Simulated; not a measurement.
**A rate constant, worked out**

An elementary step of CH₆SSi, singlet (CH₆SSi ([CH3][SiH2][SH]) → SiH₂S ([SiH2][S]) + CH₄; Si–C, S–H broken or loosened, C–H formed or tightened). The start structure is the reactant molecule, and the electronic barrier above it is 2.456 eV by CCSD(T) at an estimated basis limit (MP2 extrapolated from triple and quadruple zeta, plus CCSD(T) − MP2 in triple zeta). Computed with an electronic-structure code (basis: def2-TZVPP and def2-QZVPP); correlated methods freeze the cores. Extrapolation: Hartree–Fock as exp(−7.88 √X), correlation as X^−2.97. Harmonic wavenumbers at PBE0-D4/def2-TZVP, in cm⁻¹:

Start: 161, 167, 207, 463, 499, 595, 691, 733, 815, 885, 905, 942, 1275, 1444, 1448, 2214, 2233, 2708, 3050, 3133, 3145.

Saddle: 1254i, 78, 331, 413, 519, 563, 633, 656, 816, 889, 981, 1058, 1228, 1423, 1434, 1758, 2210, 2212, 3043, 3112, 3192.

Problem. Work out the transition-state-theory rate constant at 500 K from these numbers alone (harmonic vibrations; rotation, path degeneracy and anharmonicity left out), and the Wigner tunnelling factor. Use 1 cm⁻¹ = 1.2398 × 10⁻⁴ eV and k_B = 8.617 × 10⁻⁵ eV/K.

Solution. Zero-point energies, half the sums: start 27713/2 cm⁻¹ = 1.7180 eV; saddle, real modes only, 26549/2 cm⁻¹ = 1.6458 eV.
Barrier with zero-point energy: 2.456 + 1.6458 − 1.7180 = 2.3838 eV.
k_BT = 0.04309 eV, so the barrier is 55.33 k_BT.
Vibrational partition functions from the zero-point level, ln q = −Σ ln(1 − exp(−hν/k_BT)): start 4.200, saddle 3.635.
k = (k_BT/h) exp(ln q‡ − ln q) exp(−E0/k_BT), with log₁₀(k_BT/h in s⁻¹) = 13.02: log₁₀ k = 13.02 + (-0.565 − 55.33)/2.3026 = -11.25, so k ≈ 6 × 10^(-12) s⁻¹.
Wigner factor: 1 + (hν‡/k_BT)²/24 = 1 + (3.61)²/24 = 1.54. A change of 1 kcal/mol (0.043 eV) in the barrier would change k by a factor of 2.7 at this temperature.

The T1 diagnostic stays at or below 0.017.

Labels in which every atom is bracketed show which atoms are joined, not bond orders.

For scale, one of the runs: CCSD(T)/def2-TZVPP, 199 basis functions, launched by `dft run in.yaml --threads 2 --pin off --events-out ev --progress --plain --max-ram 4352MiB`. The run took 45 s on 2 CPU threads of an Arm Neoverse V1 (shared host), with 2.2 GiB of host memory at its peak.
